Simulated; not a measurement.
Pulling on the C1–S2 bond in CS (multiplicity 1 held). Energies count from the point at 1.532 Å.


Signs of static correlation in cc-pV(D+d)Z, from runs.

```
R (Å)  T1 of restricted CCSD  ⟨S²⟩ of UHF  largest double amplitude of restricted CCSD
-----  ---------------------  -----------  -------------------------------------------
1.226                  0.011        0.000                                        0.076
1.379                  0.017        0.000                                        0.087
1.532                  0.025        0.000                                        0.099
1.685                  0.037        0.173                                        0.110
1.838                  0.055            …                                        0.121
2.068                  0.097        1.055                                        0.138
2.298                  0.180        1.446                                        0.158
2.681                      …        1.994                                        0.189
3.064                  0.035        2.012                                        0.211
3.524                  0.011        2.014                                        0.259
4.136                  0.008        2.014                                        0.300
4.902                  0.008        2.014                                        0.316
6.128                  0.008        2.014                                        0.322
```

Problem. Some entries are withheld; supply them.

Solution. 
- 1.838, ⟨S²⟩ of UHF: 0.677
- 2.681, T1 of restricted CCSD: 0.108

Doubts at one or more of the structures used: a restricted determinant that unrestricted orbitals would lower (R-CCSD(T)/cc-pV(D+d)Z); T1 above 0.05 (R-CCSD(T)/cc-pV(D+d)Z, U-CCSD(T)/cc-pV(D+d)Z); a spin-contaminated determinant (U-CCSD(T)/cc-pV(D+d)Z); the program's own flag: large difference (U-CCSD(T)/cc-pV(D+d)Z); the program's own flag: other amplitudes (U-CCSD(T)/cc-pV(D+d)Z).
